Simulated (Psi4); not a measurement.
# AlSiH4O (SMILES [AlH][O][SiH3]): a chain of runs

Wanted: a geometry optimisation (doublet AlSiH4O, U-wB97X-D/def2-SVPD), then the energy (singlet AlSiH4O+, wB97X-D/def2-SVPD), then a structure relaxation (singlet AlSiH4O+, wB97X-D/def2-SVPD), then the energy (singlet AlSiH4O−, wB97X-D/def2-SVPD), then a structure relaxation (singlet AlSiH4O−, wB97X-D/def2-SVPD) of AlH4OSi. 

The calculation is run with Psi4 1.11.

## 1. The system as given

AlSiH4O: 7 atoms, total charge 0, spin state doublet. SMILES: `[AlH][O][SiH3]`. The coordinates come from a PBE0-D4/def2-TZVP relaxation. This is one conformer, not always the lowest. The run starts from this shape.

Bond lengths: Al1–O2 1.689 Å, O2–Si3 1.627 Å, Al1–H4 1.609 Å, Si3–H5 1.487 Å, Si3–H6 1.487 Å, Si3–H7 1.488 Å. Angles: Al1–O2–Si3 169.6°, O2–Al1–H4 116.0°, O2–Si3–H5 110.0°, O2–Si3–H6 110.2°, O2–Si3–H7 110.3°, H5–Si3–H6 108.8°, H5–Si3–H7 108.7°, H6–Si3–H7 108.8°.

## 2. A structure relaxation at U-wB97X-D/def2-SVPD (density fitting) (run 1)

Input file job.in:

```
memory 1600 MB

molecule geom {
  0 2
  Al    -1.643700    -1.503700    -0.201100
  O     -0.403000    -0.368600    -0.047300
  Si     0.870900     0.567400     0.335800
  H     -2.580100    -1.352800    -1.500200
  H      1.204400     1.463600    -0.802700
  H      0.554900     1.401200     1.526200
  H      2.057800    -0.275200     0.643500
  units angstrom
  symmetry c1
}

set {
  reference uks
}

energy_value = opt("wb97x-d/def2-SVPD")
```

On the command line:

```bash
psi4 -i job.in -o job.out -n 1
```

job.out:

```text
[...]
  Running in c1 symmetry.
[...]
  Nuclear repulsion =  131.662824239197874
[...]
  Multiplicity = 2
[...]
  Nalpha       = 20
  Nbeta        = 19
[...]
    Number of basis functions: 103
[...]
   @DF-UKS iter   1:  -609.11910395353505   -6.22620e-01   6.95616e-03 ADIIS/DIIS
[...]
   @DF-UKS iter   8:  -609.32772327260284   -6.25278e-12   3.83704e-09 DIIS
[...]
   @S^2 Observed:                7.528169826E-01
[...]
    Orbital Energies [Eh]
    ---------------------
    Alpha Occupied:
       1A    -66.292604     2A    -56.205321     3A    -19.250886
       4A     -5.417165     5A     -4.271343     6A     -3.767020
       7A     -3.764496     8A     -3.764417     9A     -2.816133
      10A     -2.812741    11A     -2.809774    12A     -1.052711
      13A     -0.646279    14A     -0.533734    15A     -0.474396
      16A     -0.471708    17A     -0.444793    18A     -0.395967
      19A     -0.394282    20A     -0.273533
    Alpha Virtual:
      21A      0.008972    22A      0.052691    23A      0.065933
      24A      0.089709    25A      0.107236    26A      0.118229
[...]
  @DF-UKS Final Energy:  -609.32772327260284
   => Energetics <=
    Nuclear Repulsion Energy =            130.0427800540153100
    One-Electron Energy =               -1102.9426659645398558
    Two-Electron Energy =                 399.1907428059657263
    DFT Exchange-Correlation Energy =     -35.6167527507368362
    Empirical Dispersion Energy =          -0.0018274173072018
    VV10 Nonlocal Energy =                  0.0000000000000000
    Total Energy =                       -609.3277232726028387
[...]
 Multipole Moments:
 ------------------------------------------------------------------------------------
     Multipole            Electronic (a.u.)      Nuclear  (a.u.)        Total (a.u.)
 ------------------------------------------------------------------------------------
 L = 1.  Multiply by 2.5417464519 to convert [e a0] to [Debye]
 Dipole X            :         -3.7697224            3.6860877           -0.0836348
 Dipole Y            :         -3.9016394            3.7169355           -0.1847039
 Dipole Z            :          0.1332182           -0.0213391            0.1118791
 Magnitude           :                                                    0.2315756
[...]
  -Total Gradient:
     Atom            X                  Y                   Z
    ------   -----------------  -----------------  -----------------
       1       -0.000165806646    -0.000123323695    -0.000046756340
       2        0.000056995404     0.000034553884     0.000101811452
       3       -0.000166200790    -0.000151078819    -0.000078496272
       4       -0.000074529735    -0.000120989477    -0.000000712706
       5       -0.000086206002    -0.000069980261    -0.000016673644
       6       -0.000077431691    -0.000069944839    -0.000016088660
       7       -0.000075427250    -0.000070763423    -0.000024170335
[...]
    Final optimized geometry and variables:
    Molecular point group: c1
    Full point group: C1
    Geometry (in Angstrom), charge = 0, multiplicity = 2:
    AL          -1.326195849574    -1.127728044395    -0.250984672732
    O           -0.069398316251     0.021117566967    -0.089313807733
    SI           1.225320684124     0.973712294676     0.303119064080
    H           -2.269653580087    -0.970278971651    -1.543917630105
    H            1.553964275921     1.867632357828    -0.841788306944
    H            0.898017436698     1.805545546593     1.495065314466
    H            2.409508458258     0.123570519241     0.612992785623
    Psi4 run time: 0:01:13.28
[...]
```

The script printed:

```text
Optimizer: Optimization complete!
```

It took 75 s on 1 thread of AMD EPYC 7R43 (Zen 3), shared host; peak memory 0.77 GiB.

Steps, from the record of the run:

| step | energy from the first frame kept (eV) | largest force (eV/Å) |
| --- | --- | --- |
| 0 | 0.0000 | 0.9928 |
| 1 | -0.0205 | 0.2525 |
| 2 | -0.0214 | 0.0375 |
| 3 | -0.0214 | 0.0122 |

After the run. Bond lengths: Al1–O2 1.710 Å, O2–Si3 1.655 Å, Al1–H4 1.608 Å, Si3–H5 1.489 Å, Si3–H6 1.490 Å, Si3–H7 1.490 Å. Angles: Al1–O2–Si3 169.8°, O2–Al1–H4 116.2°, O2–Si3–H5 109.6°, O2–Si3–H6 109.8°, O2–Si3–H7 110.0°, H5–Si3–H6 109.2°, H5–Si3–H7 109.1°, H6–Si3–H7 109.1°.

## 3. The singlet cation: a single-point energy at wB97X-D/def2-SVPD (density fitting) (run 2)

Input file job.in:

```
memory 1600 MB

molecule system {
  1 1
  Al    -1.662047    -1.519105    -0.209938
  O     -0.405250    -0.370259    -0.048267
  Si     0.889469     0.582335     0.344166
  H     -2.605505    -1.361656    -1.502871
  H      1.218113     1.476255    -0.800742
  H      0.562166     1.414169     1.536112
  H      2.073657    -0.267806     0.654039
  symmetry c1
}

set {
  basis def2-SVPD
}

energy("wb97x-d")
```

On the command line:

```bash
psi4 -n 1 job.in job.out
```

job.out:

```text
[...]
  Running in c1 symmetry.
[...]
  Nuclear repulsion =  130.042794464110187
[...]
  Multiplicity = 1
[...]
  Nalpha       = 19
  Nbeta        = 19
[...]
    Number of basis functions: 103
[...]
   @DF-RKS iter   1:  -608.83503917595124   -3.86640e-01   6.63662e-03 DIIS/ADIIS
[...]
   @DF-RKS iter   9:  -609.03694567434457   -6.28004e-08   3.89475e-07 DIIS
[...]
    Orbital Energies [Eh]
    ---------------------
    Doubly Occupied:
       1A    -66.442770     2A    -56.514582     3A    -19.469051
       4A     -5.568797     5A     -4.574783     6A     -3.919835
       7A     -3.915189     8A     -3.915136     9A     -3.119034
      10A     -3.117502    11A     -3.110839    12A     -1.261400
      13A     -0.833583    14A     -0.710364    15A     -0.675209
      16A     -0.662679    17A     -0.656559    18A     -0.551094
      19A     -0.550627
[...]
  @DF-RKS Final Energy:  -609.03694567434457
   => Energetics <=
    Nuclear Repulsion Energy =            130.0427944641101874
    One-Electron Energy =               -1094.6761162691586833
    Two-Electron Energy =                 391.0793323338393748
    DFT Exchange-Correlation Energy =     -35.4811287860284779
    Empirical Dispersion Energy =          -0.0018274171069151
    VV10 Nonlocal Energy =                  0.0000000000000000
    Total Energy =                       -609.0369456743445653
[...]
 Multipole Moments:
 ------------------------------------------------------------------------------------
     Multipole            Electronic (a.u.)      Nuclear  (a.u.)        Total (a.u.)
 ------------------------------------------------------------------------------------
 L = 1.  Multiply by 2.5417464519 to convert [e a0] to [Debye]
 Dipole X            :         -5.8982674            3.6860877           -2.2121797
 Dipole Y            :         -6.0191236            3.7169359           -2.3021877
 Dipole Z            :          0.0682398           -0.0213402            0.0468996
 Magnitude           :                                                    3.1931186
[...]
```

It took 13 s on 1 thread of AMD EPYC 7R43 (Zen 3), shared host; peak memory 0.7 GiB.

## 4. The singlet cation: a geometry optimisation at wB97X-D/def2-SVPD (density fitting) (run 3)

Input file calc.dat:

```
memory 1600 MB

molecule {
  1 1
  Al    -1.662047    -1.519105    -0.209938
  O     -0.405250    -0.370259    -0.048267
  Si     0.889469     0.582335     0.344166
  H     -2.605505    -1.361656    -1.502871
  H      1.218113     1.476255    -0.800742
  H      0.562166     1.414169     1.536112
  H      2.073657    -0.267806     0.654039
  units angstrom
  symmetry c1
}

set geom_maxiter 50

energy_value, wavefunction = optimize('wb97x-d/def2-SVPD', return_wfn=True)
print_variables()
```

On the command line:

```bash
psi4 -i calc.dat -o calc.out -n 1
```

calc.out:

```text
Psi4 1.11 release

gradient() will perform analytic gradient computation.

   => Loading Basis Set <=

    Name: DEF2-SVPD
    Role: ORBITAL
    Keyword: BASIS

   => WB97X-D: Empirical Dispersion <=

    Chai and Head-Gordon Dispersion Correction

        s6 =       1.000000

         ---------------------------------------------------------
                                   SCF
                              RKS Reference
                        1 Threads,   1525 MiB Core
         ---------------------------------------------------------

  ==> Geometry <==

    Molecular point group: c1
    Full point group: C1

    Geometry (in Angstrom), charge = 1, multiplicity = 1:

[... 148 lines left out ...]
   @DF-RKS iter   2:  -608.49885279949183    3.36186e-01   1.11184e-02 DIIS/ADIIS
[... 6 lines left out ...]
   @DF-RKS iter   9:  -609.03694567434457   -6.28004e-08   3.89475e-07 DIIS
[... 41 lines left out ...]
    Nuclear Repulsion Energy =            130.0427944641101874
[... 20 lines left out ...]
 Dipole X            :         -5.8982390            3.6860877           -2.2121513
[... 150 lines left out ...]
	  Convergence Criteria     1.00e-06 *    3.00e-04 *             o    1.20e-03 *             o
[... 101 lines left out ...]
   @DF-RKS iter   4:  -609.05090528798360   -2.50640e-08   3.20752e-07 DIIS
[... 41 lines left out ...]
    Nuclear Repulsion Energy =            130.4379609061171550
[... 20 lines left out ...]
 Dipole X            :         -4.0072120            2.6265875           -1.3806244
[... 107 lines left out ...]
	  Convergence Criteria     1.00e-06 *    3.00e-04 *             o    1.20e-03 *             o
[... 21 lines left out ...]
    AL          -1.176309517682    -1.007068720535    -0.788204190260
    O           -0.096991519130    -0.022804550805    -0.076470801113
    SI           1.131792644465     0.907711221523     0.717467176494
    H           -2.631575007100    -1.238673713153    -0.299673976092
    H            1.618567561813     1.898904916033    -0.273956813961
    H            0.455291748672     1.539735884810     1.872716017016
    H            2.171023486366    -0.074548388199     1.099723195712

PsiException: Could not converge geometry optimization in 50 iterations.

psi4.driver.p4util.exceptions.OptimizationConvergenceError: Could not converge geometry optimization in 50 iterations.

Printing out the relevant lines from the Psithon --> Python processed input file:
      units angstrom
      symmetry c1
    """)
    core.IO.set_default_namespace("")
    core.set_global_option("GEOM_MAXITER", 50)
--> energy_value, wavefunction = optimize('wb97x-d/def2-SVPD', return_wfn=True)
    print_variables()

!-------------------------------------------------------------!
!                                                             !
!  Could not converge geometry optimization in 50 iterations. !
!                                                             !
!-------------------------------------------------------------!

    Psi4 run time: 0:10:29.77

[set-up sections that repeat, and orbital energies of the middle runs, are left out above]
```

It took 11 min on 1 thread of AMD EPYC 7R43 (Zen 3), shared host; peak memory 0.81 GiB.

The run stopped without converging.

## 5. The singlet anion: a single-point energy at wB97X-D/def2-SVPD (density fitting) (run 4)

Input file input.in:

```
memory 1600 MB

molecule {
  -1 1
  Al    -1.662047    -1.519105    -0.209938
  O     -0.405250    -0.370259    -0.048267
  Si     0.889469     0.582335     0.344166
  H     -2.605505    -1.361656    -1.502871
  H      1.218113     1.476255    -0.800742
  H      0.562166     1.414169     1.536112
  H      2.073657    -0.267806     0.654039
  units angstrom
  symmetry c1
}

set basis def2-SVPD

result = energy('wb97x-d')
```

On the command line:

```bash
psi4 -i input.in -o input.out -n 1
```

input.out:

```text
[...]
  Running in c1 symmetry.
[...]
  Nuclear repulsion =  130.042794464110187
[...]
  Multiplicity = 1
[...]
  Nalpha       = 20
  Nbeta        = 20
[...]
    Number of basis functions: 103
[...]
   @DF-RKS iter   1:  -609.09232819757051   -6.43930e-01   7.42202e-03 ADIIS/DIIS
[...]
   @DF-RKS iter   9:  -609.35665477450789   -1.15425e-07   3.98243e-07 DIIS
[...]
    Orbital Energies [Eh]
    ---------------------
    Doubly Occupied:
       1A    -66.154180     2A    -55.965494     3A    -19.070110
       4A     -5.277952     5A     -4.030814     6A     -3.626897
       7A     -3.625880     8A     -3.625822     9A     -2.575595
      10A     -2.572276    11A     -2.569145    12A     -0.873319
      13A     -0.493836    14A     -0.367999    15A     -0.320426
      16A     -0.319819    17A     -0.240896    18A     -0.237328
      19A     -0.222318    20A     -0.025927
[...]
  @DF-RKS Final Energy:  -609.35665477450789
   => Energetics <=
    Nuclear Repulsion Energy =            130.0427944641101874
    One-Electron Energy =               -1109.9466987784207959
    Two-Electron Energy =                 406.2467932548169642
    DFT Exchange-Correlation Energy =     -35.6977162979072276
    Empirical Dispersion Energy =          -0.0018274171069151
    VV10 Nonlocal Energy =                  0.0000000000000000
    Total Energy =                       -609.3566547745078879
[...]
 Multipole Moments:
 ------------------------------------------------------------------------------------
     Multipole            Electronic (a.u.)      Nuclear  (a.u.)        Total (a.u.)
 ------------------------------------------------------------------------------------
 L = 1.  Multiply by 2.5417464519 to convert [e a0] to [Debye]
 Dipole X            :         -1.5379842            3.6860877            2.1481035
 Dipole Y            :         -1.4369959            3.7169359            2.2799400
 Dipole Z            :         -0.0899331           -0.0213402           -0.1112733
 Magnitude           :                                                    3.1344627
[...]
```

Run time: 12 s. Hardware: 1 thread of AMD EPYC 7R43 (Zen 3), shared host; peak memory 0.71 GiB.

## 6. The singlet anion: a structure relaxation at wB97X-D/def2-SVPD (density fitting) (run 5)

Input file alh4osi.sdf:

```

     RDKit          3D

  7  6  0  0  0  0  0  0  0  0999 V2000
   -1.6620   -1.5191   -0.2099 Al  0  0  0  0  0  3  0  0  0  0  0  0
   -0.4052   -0.3703   -0.0483 O   0  0  0  0  0  0  0  0  0  0  0  0
    0.8895    0.5823    0.3442 Si  0  0  0  0  0  4  0  0  0  0  0  0
   -2.6055   -1.3617   -1.5029 H   0  0  0  0  0  0  0  0  0  0  0  0
    1.2181    1.4763   -0.8007 H   0  0  0  0  0  0  0  0  0  0  0  0
    0.5622    1.4142    1.5361 H   0  0  0  0  0  0  0  0  0  0  0  0
    2.0737   -0.2678    0.6540 H   0  0  0  0  0  0  0  0  0  0  0  0
  2  1  2  0
  3  2  1  0
  4  1  1  0
  5  3  1  0
  6  3  1  0
  7  3  1  0
M  CHG  2   1  -2   2   1
M  END
$$$$
```

Input file run.py:

```python
import psi4
from rdkit import Chem

psi4.set_memory(1600000000)
psi4.set_num_threads(1)
psi4.core.set_output_file('run.log', False)

rd = Chem.SDMolSupplier('alh4osi.sdf', removeHs=False, sanitize=False)[0]
xyz = rd.GetConformer().GetPositions()
atoms = '\n'.join(f'{a.GetSymbol()} {x:.4f} {y:.4f} {z:.4f}' for a, (x, y, z) in zip(rd.GetAtoms(), xyz))
m = psi4.geometry('-1 1\n' + atoms + '\nsymmetry c1')

psi4.set_options({
    'reference': 'rks',
    'geom_maxiter': 50,
})

E, wfn = psi4.optimize('wb97x-d/def2-SVPD', return_wfn=True)
print(f'total energy {E:.8f} hartree = {E * 27.211386:.5f} eV')
print(m.to_string(dtype='xyz', units='Angstrom'))
```

On the command line:

```bash
python run.py
```

run.log, cut to the lines that bear on the results:

```text
[...]
  Running in c1 symmetry.
[...]
  Nuclear repulsion =  130.043431527423451
[...]
  Multiplicity = 1
[...]
  Nalpha       = 20
  Nbeta        = 20
[...]
    Number of basis functions: 103
[...]
   @DF-RKS iter   1:  -609.09232892013154   -6.43924e-01   7.42204e-03 DIIS/ADIIS
[...]
   @DF-RKS iter   7:  -609.37220278069310   -3.64935e-11   7.85985e-09 DIIS
[...]
  @DF-RKS Final Energy:  -609.37220278069310
   => Energetics <=
    Nuclear Repulsion Energy =            129.4242087411188038
    One-Electron Energy =               -1109.0136625731918230
    Two-Electron Energy =                 405.8954156988341992
    DFT Exchange-Correlation Energy =     -35.6763025485977749
    Empirical Dispersion Energy =          -0.0018620988565658
    VV10 Nonlocal Energy =                  0.0000000000000000
    Total Energy =                       -609.3722027806931010
[...]
 Multipole Moments:
 ------------------------------------------------------------------------------------
     Multipole            Electronic (a.u.)      Nuclear  (a.u.)        Total (a.u.)
 ------------------------------------------------------------------------------------
 L = 1.  Multiply by 2.5417464519 to convert [e a0] to [Debye]
 Dipole X            :         -1.9734135            3.4353101            1.4618965
 Dipole Y            :         -2.1087374            3.7700441            1.6613067
 Dipole Z            :         -0.2803595            0.3086041            0.0282446
 Magnitude           :                                                    2.2131153
[...]
  -Total Gradient:
     Atom            X                  Y                   Z
    ------   -----------------  -----------------  -----------------
       1       -0.000224963754    -0.000107982297    -0.000047202479
       2       -0.000098387295    -0.000128640919    -0.000139288197
       3       -0.000251621484    -0.000085195754    -0.000077484140
       4       -0.000186614659    -0.000134469580    -0.000041141504
       5       -0.000210654120    -0.000090707668    -0.000104938085
       6       -0.000178184103    -0.000102624159    -0.000091417830
       7       -0.000169900106    -0.000086274850    -0.000112052387
[...]
    Final optimized geometry and variables:
    Molecular point group: c1
    Full point group: C1
    Geometry (in Angstrom), charge = -1, multiplicity = 1:
[...]
```

It took 3.4 min on 1 thread of AMD EPYC 7R43 (Zen 3), shared host; peak memory 0.81 GiB.

Steps, from the record of the run:

| step | energy from the first frame kept (eV) | largest force (eV/Å) |
| --- | --- | --- |
| 0 | 0.0000 | 2.7863 |
| 1 | -0.3320 | 1.4804 |
| 2 | -0.3936 | 0.3384 |
| 3 | -0.3971 | 0.1440 |
| 4 | -0.3975 | 0.0438 |
| 5 | -0.3975 | 0.0202 |
| 6 | -0.3975 | 0.0148 |
| 7 | -0.3975 | 0.0277 |
| 8 | -0.3980 | 0.0806 |
| 9 | -0.4059 | 0.1126 |
| 10 | -0.3944 | 0.4425 |
| 11 | -0.4182 | 0.1843 |
| 12 | -0.4219 | 0.0394 |
| 13 | -0.4195 | 0.0996 |
| 14 | -0.4217 | 0.0538 |
| 15 | -0.4227 | 0.0399 |
| 16 | -0.4230 | 0.0407 |
| 17 | -0.4230 | 0.0269 |
| 18 | -0.4231 | 0.0151 |
| 19 | -0.4231 | 0.0142 |

After the run. Bond lengths: Al1–O2 1.840 Å, O2–Si3 1.625 Å, Al1–H4 1.698 Å, Si3–H5 1.505 Å, Si3–H6 1.505 Å, Si3–H7 1.503 Å. Angles: Al1–O2–Si3 136.9°, O2–Al1–H4 96.8°, O2–Si3–H5 111.0°, O2–Si3–H6 113.5°, O2–Si3–H7 114.4°, H5–Si3–H6 105.4°, H5–Si3–H7 105.8°, H6–Si3–H7 106.0°.

## 7. Results

```
                                                                   quantity                      value
                        run 1, U-wB97X-D/def2-SVPD: total energy at the end              -609.32772 Eh
                                  run 1, U-wB97X-D/def2-SVPD: dipole moment                     0.59 D
             run 1, U-wB97X-D/def2-SVPD: HOMO energy (highest over α and β)                   -7.44 eV
              run 1, U-wB97X-D/def2-SVPD: LUMO energy (lowest over α and β)                   -1.21 eV
                              run 1, U-wB97X-D/def2-SVPD: dispersion energy               -4.80 kJ/mol
                                           run 1, U-wB97X-D/def2-SVPD: ⟨S²⟩                      0.753
                                        singlet cation, run 2: total energy              -609.03695 Eh
                                         singlet cation, run 2: HOMO energy                  -14.98 eV
                                         singlet cation, run 2: LUMO energy                   -8.20 eV
                                       singlet cation, run 2: HOMO–LUMO gap                    6.78 eV
                                   singlet cation, run 2: dispersion energy               -4.80 kJ/mol
                                         singlet anion, run 4: total energy              -609.35665 Eh
                                          singlet anion, run 4: HOMO energy                   -0.71 eV
                                          singlet anion, run 4: LUMO energy                    4.95 eV
singlet anion, run 4: HOMO–LUMO gap (to an unbound level, set by the basis)                    5.65 eV
                                    singlet anion, run 4: dispersion energy               -4.80 kJ/mol
                              singlet anion, run 5: total energy at the end              -609.37220 Eh
                                          singlet anion, run 5: HOMO energy                   -1.43 eV
                                          singlet anion, run 5: LUMO energy                    5.22 eV
singlet anion, run 5: HOMO–LUMO gap (to an unbound level, set by the basis)                    6.65 eV
                                    singlet anion, run 5: dispersion energy               -4.89 kJ/mol
                                                      singlet cation, run 3  no result (not converged)
     adiabatic electron affinity (to the singlet anion, no zero-point term)                   1.210 eV
```

In words: The adiabatic electron affinity (to the singlet anion, no zero-point term) is 1.21 eV (28 kcal/mol). The optimisation (run 1, U-wB97X-D/def2-SVPD) took 4 steps and changed the energy by -0.021 eV. The optimisation (singlet anion, run 5) took 20 steps and changed the energy by -0.423 eV. 1 of the 5 runs did not end normally.
